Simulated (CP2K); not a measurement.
# C2HF2N (SMILES N#CC(F)F) at 3 levels

Wanted: a comparison of 3 runs (AM1, GFN2-xTB, PM6) of C2HF2N. 

The results are computed with CP2K 2026.2.

## Step 1: Starting point

C2HF2N has 6 atoms, charge 0, and is taken as a singlet. As SMILES, `N#CC(F)F`. The shape is that of a GFN2-xTB optimisation.

Bond lengths: N1–C2 1.139 Å, C2–C3 1.466 Å, C3–F4 1.350 Å, C3–F5 1.350 Å, C3–H6 1.105 Å. Angles: N1–C2–C3 179.3°, C2–C3–F4 110.7°, C2–C3–F5 110.8°, F4–C3–F5 107.4°, C2–C3–H6 110.8°, F4–C3–H6 108.5°, F5–C3–H6 108.5°.

## Step 2: Energy and gradient at AM1 (run 1)

The input, run.inp:

```
&GLOBAL
  PROJECT run
  RUN_TYPE ENERGY_FORCE
  PRINT_LEVEL MEDIUM
&END GLOBAL

&FORCE_EVAL
  METHOD QUICKSTEP
  &DFT
    # Quickstep
    &QS
      METHOD AM1
      EPS_DEFAULT 1.0E-10
      &SE
        &COULOMB
          CUTOFF [angstrom] 50
          RC_RANGE [angstrom] 0
        &END COULOMB
        &EXCHANGE
          CUTOFF [angstrom] 50
          RC_RANGE [angstrom] 0
        &END EXCHANGE
      &END SE
    &END QS
    # cluster boundary conditions
    &POISSON
      PERIODIC NONE
      POISSON_SOLVER ANALYTIC
    &END POISSON
    &SCF
      SCF_GUESS ATOMIC
      EPS_SCF 1.0E-07
      MAX_SCF 150
      ADDED_MOS 8
      &DIAGONALIZATION
        ALGORITHM STANDARD
      &END DIAGONALIZATION
      &MIXING
        METHOD DIRECT_P_MIXING
        ALPHA 0.4
      &END MIXING
      &SMEAR ON
        METHOD FERMI_DIRAC
        ELECTRONIC_TEMPERATURE [K] 300
      &END SMEAR
    &END SCF
    # extra output
    &PRINT
      &MOMENTS
        PERIODIC F
        REFERENCE COM
        MAX_MOMENT 1
      &END MOMENTS
      &MO ON
        ENERGIES T
        OCCUPATION_NUMBERS T
        NDIGITS 6
        &EACH
          QS_SCF 0
        &END EACH
        ADD_LAST NUMERIC
      &END MO
      &HIRSHFELD OFF
      &END HIRSHFELD
    &END PRINT
  &END DFT
  # atoms, cell and kinds
  &SUBSYS
    &CELL
      ABC 18.6 18.8 17.8
      PERIODIC NONE
    &END CELL
    &COORD
      N     10.576825     7.983260     9.612660
      C      9.980735     8.904220     9.304540
      C      9.213425    10.094750     8.924890
      F      8.023175     9.745950     8.390910
      F      9.876315    10.816740     7.996390
      H      9.027335    10.739080     9.803610
    &END COORD
  &END SUBSYS
  &PRINT
    &FORCES ON
    &END FORCES
  &END PRINT
&END FORCE_EVAL
```

The run is started by

```
OMP_NUM_THREADS=1 cp2k.psmp -i run.inp > run.out 2>&1
```

The log of the run:

```text
CP2K| version string:                                       CP2K version 2026.2
[...]
 GLOBAL| Method name                                                        CP2K
[...]
 GLOBAL| Run type                                                   ENERGY_FORCE
[...]
                             - Atoms:                                          6
[...]
                             - Spherical basis functions:                     21
[...]
 Number of electrons:                                                         28
[...]
     1 P_Mix/Diag. 0.40E+00    0.0     0.80379022       -47.1232574452 -4.71E+01
[...]
    17 DIIS/Diag.  0.46E-07    0.0     0.00000007       -53.1604890257 -7.60E-13
  *** SCF run converged in    17 steps ***
  Core-core repulsion energy [eV]:                           2010.10035317409483
  Core Hamiltonian energy [eV]:                             -2380.50438691479076
  Two-electron integral energy [eV]:                        -2152.33287828011998
  Electronic energy [eV]:                                   -3456.67082605485075
  Electronic entropic energy:                                  -0.00000000000000
  Fermi energy:                                                 0.00264816208738
  Total energy [eV]:                                        -1446.57047288075591
  Atomic reference energy [eV]:                              1443.63570187192545
  Heat of formation [kcal/mol]:                               -67.67743258687214
[...]
 SE_DIPOLE| Moment [Debye]          0.60111084      -1.44022239      -1.06897839
 SE_DIPOLE| Derivative [a.u.]       0.00000000       0.00000000       0.00000000
 ENERGY| Total FORCE_EVAL ( QS ) energy [hartree]            -53.160489025706802
[...]
```

It took 0.91 s on 1 thread of AMD EPYC 7B13 (Zen 3), shared host; peak memory 0.19 GiB.

## Step 3: The energy at GFN2-xTB (run 2)

The input, qs.inp:

```
&GLOBAL
    PROJECT_NAME qs
    RUN_TYPE ENERGY
    PRINT_LEVEL MEDIUM
&END GLOBAL

&FORCE_EVAL
    METHOD QUICKSTEP
    &DFT
        &QS
            METHOD XTB
            EPS_DEFAULT 1.0E-10
            &XTB
                GFN_TYPE TBLITE
                &TBLITE
                    METHOD GFN2
                &END TBLITE
                CHECK_ATOMIC_CHARGES F
            &END XTB
        &END QS
        &POISSON
            PERIODIC NONE
            POISSON_SOLVER ANALYTIC
        &END POISSON
        &SCF
            SCF_GUESS ATOMIC
            EPS_SCF 1.0E-07
            MAX_SCF 90
            ADDED_MOS 8
            &DIAGONALIZATION
                ALGORITHM STANDARD
            &END DIAGONALIZATION
            &MIXING
                METHOD BROYDEN_MIXING
                ALPHA 0.4
            &END MIXING
            &SMEAR ON
                METHOD FERMI_DIRAC
                ELECTRONIC_TEMPERATURE [K] 300
            &END SMEAR
        &END SCF
        &PRINT
            &MOMENTS
                PERIODIC F
                REFERENCE COM
                MAX_MOMENT 1
            &END MOMENTS
            &MO ON
                ENERGIES T
                OCCUPATION_NUMBERS T
                NDIGITS 6
                &EACH
                    QS_SCF 0
                &END EACH
                ADD_LAST NUMERIC
            &END MO
            &HIRSHFELD OFF
            &END HIRSHFELD
        &END PRINT
    &END DFT
    &SUBSYS
        &CELL
            ABC 12.6 12.8 11.8
            PERIODIC NONE
        &END CELL
        &COORD
            UNIT bohr
            N      2.1300804    -3.2706246     1.1473661
            C      1.0036335    -1.5302624     0.5651037
            C     -0.4463722     0.7195132    -0.1523308
            F     -2.6956187     0.0603767    -1.1614068
            F      0.8063083     2.0838766    -1.9069415
            H     -0.7980313     1.9371205     1.5082093
        &END COORD
        &TOPOLOGY
            &CENTER_COORDINATES
            &END CENTER_COORDINATES
        &END TOPOLOGY
    &END SUBSYS
&END FORCE_EVAL
```

The run is started by

```
OMP_NUM_THREADS=1 cp2k.psmp qs.inp > qs.out
```

The log of the run:

```text
CP2K| version string:                                       CP2K version 2026.2
[...]
 GLOBAL| Method name                                                        CP2K
[...]
 GLOBAL| Run type                                                         ENERGY
[...]
                             - Atoms:                                          6
[...]
                             - Spherical basis functions:                     21
[...]
 Number of electrons:                                                         28
[...]
  *** SCF run converged in    15 steps ***
[...]
  Fermi energy:                                                -0.31333807629393
[...]
 TB_DIPOLE| Moment [Debye]          0.01247401       0.56501563       1.58124409
 TB_DIPOLE| Derivative [a.u.]       0.00000000       0.00000000       0.00000000
[...]
 ENERGY| Total FORCE_EVAL ( QS ) energy [hartree]            -17.113594476100126
[...]
```

It took 0.91 s on 1 thread of AMD EPYC 7B13 (Zen 3), shared host; peak memory 0.19 GiB.

## Step 4: Energy and forces at PM6 (run 3)

The input, molecule.xyz:

```xyz
6

N      1.127190    -1.730740     0.607160
C      0.531100    -0.809780     0.299040
C     -0.236210     0.380750    -0.080610
F     -1.426460     0.031950    -0.614590
F      0.426680     1.102740    -1.009110
H     -0.422300     1.025080     0.798110
```

The input, gas.inp:

```
&global
    project_name gas
    run_type ENERGY_FORCE
    print_level MEDIUM
&end

&force_eval
    method QUICKSTEP
    &dft
        &qs
            method PM6
            eps_default 1.0E-08
            &se
                &coulomb
                    cutoff [angstrom] 50
                    rc_range [angstrom] 0
                &end
                &exchange
                    cutoff [angstrom] 50
                    rc_range [angstrom] 0
                &end
            &end
        &end
        # cluster boundary conditions
        &poisson
            periodic NONE
            poisson_solver ANALYTIC
        &end
        &scf
            scf_guess ATOMIC
            eps_scf 1.0E-07
            max_scf 30
            &ot
                minimizer CG
                preconditioner FULL_ALL
            &end
            &outer_scf
                eps_scf 1.0E-07
                max_scf 5
            &end
        &end
        # extra output
        &print
            &moments
                periodic F
                reference COM
                max_moment 1
            &end
            &mo_cubes
                nlumo 5
                nhomo -1
                write_cube F
            &end
            &hirshfeld OFF
            &end
        &end
    &end
    # atoms, cell and kinds
    &subsys
        # box in angstrom
        &cell
            abc 14.6 14.8 13.8
            periodic NONE
        &end
        &topology
            coord_file_name molecule.xyz
            coord_file_format XYZ
            &center_coordinates
            &end
        &end
    &end
    # extra output
    &print
        &forces ON
        &end
    &end
&end
```

The run is started by

```
OMP_NUM_THREADS=1 cp2k.psmp gas.inp > gas.out
```

The log of the run:

```text
CP2K| version string:                                       CP2K version 2026.2
[...]
 GLOBAL| Method name                                                        CP2K
[...]
 GLOBAL| Run type                                                   ENERGY_FORCE
[...]
                             - Atoms:                                          6
[...]
                             - Spherical basis functions:                     21
[...]
 Number of electrons:                                                         28
[...]
     1 OT CG       0.15E+00    0.0     0.34672637       -45.5790826900 -4.56E+01
[...]
     8 OT CG       0.43E+00    0.0     0.00000007       -50.6918912500 -5.58E-12
  *** SCF run converged in     8 steps ***
  Core-core repulsion energy [eV]:                           1965.42347018466216
  Core Hamiltonian energy [eV]:                             -2271.83392001377661
  Two-electron integral energy [eV]:                        -2145.97212277844437
  Electronic energy [eV]:                                   -3344.81998140299856
  Total energy [eV]:                                        -1379.39651121833640
  Atomic reference energy [eV]:                              1376.53550837192529
  Heat of formation [kcal/mol]:                               -65.97629821415592
[...]
 SE_DIPOLE| Moment [Debye]          0.84823155      -1.79566335      -0.87093476
 SE_DIPOLE| Derivative [a.u.]       0.00000000       0.00000000       0.00000000
 *** WARNING in qs_scf_post_se.F:140 :: Printing of MO cube files not ***
 *** implemented for Semi-Empirical method.                           ***
 ENERGY| Total FORCE_EVAL ( QS ) energy [hartree]            -50.691891249992253
[...]
```

Run time: 1.4 s. Hardware: 1 thread of AMD EPYC 7B13 (Zen 3), shared host; peak memory 0.19 GiB.

## Step 5: All runs side by side

| run | level | task | iteration cap | energy (Eh) | dipole moment (D) | HOMO energy (eV) | LUMO energy (eV) | wall time |
| --- | --- | --- | --- | --- | --- | --- | --- | --- |
| 1 | AM1 | gradient | 150 | -53.160489 | 1.89 | -12.94 | 0.98 | 0.91 s |
| 2 | GFN2-xTB | energy | 90 | -17.113594 | 1.68 | -13.04 | -7.63 | 0.91 s |
| 3 | PM6 | gradient | 30 | -50.691891 | 2.17 | – | – | 1.4 s |

## Step 6: Summary of results

| quantity | value |
| --- | --- |
| run 3: total energy | -50.69189 Eh |
| run 3: dipole moment | 2.17 D |
| run 3: heat of formation at this unrelaxed shape | -66.0 kcal/mol |
| run 3: largest force on an atom | 1.686 eV/Å |

**Reading.** The dipole moment (its size) runs from 1.68 D (GFN2-xTB) to 2.17 D (PM6). Some of these are taken from atomic charges alone. Force-field and semi-empirical energies have zeros of their own, so their totals don't compare. All runs together took 3.2 s, the longest 1.4 s.
